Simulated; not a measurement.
`CNC(C)=S`. Total charge 0; spin multiplicity 1. The geometry is a stationary point of PBE0-D4/def2-TZVP.

```xyz
12

C     0.525   -0.542    1.316
N    -0.722   -0.185    0.687
C    -0.881    0.282   -0.558
C     0.376    0.478   -1.348
S    -2.376    0.619   -1.167
H     0.326   -0.814    2.352
H     1.003   -1.396    0.827
H     1.231    0.293    1.318
H    -1.579   -0.319    1.201
H     0.130    0.830   -2.344
H     0.939   -0.458   -1.424
H     1.028    1.209   -0.860
```

(1) What is the dipole moment at r2SCAN/def2-TZVPP? (An estimate is asked.)

(2) And with PBE, B3LYP, ωB97M-V? (An estimate is asked.)

(3) Give the Mulliken charges with r2SCAN, B3LYP, PBE in def2-TZVPP. (Estimate.)

Results:

(1) Computed: 5.03 D, with components (3.91, -1.37, 2.85) D in this frame, pointing from negative to positive charge.

(2) The calculation gave: PBE 4.86 D, B3LYP 4.93 D, ωB97M-V 4.97 D.

(3) The calculation gave: 
```csv
atom,r2SCAN,B3LYP,PBE
C1,-0.06,-0.18,-0.19
N2,-0.16,-0.14,-0.09
C3,0.11,0.12,0.10
C4,-0.12,-0.23,-0.21
S5,-0.35,-0.35,-0.35
H6,0.06,0.11,0.10
H7,0.07,0.11,0.11
H8,0.07,0.11,0.10
H9,0.16,0.15,0.15
H10,0.08,0.11,0.10
H11,0.06,0.09,0.09
H12,0.07,0.10,0.09
```

B3LYP here is the variant with VWN-RPA as its local correlation; programs differ in this.

Wall times of runs on this molecule (12 atoms): PBE0-D4/def2-TZVPP single point, 3.3 s; wB97M-V/def2-TZVPP single point, 12 s; PBE0-D4/def2-TZVP relaxation, 23 s. They ran on 4 threads of Arm Neoverse V1. The hosts were shared, and the program was a development build.
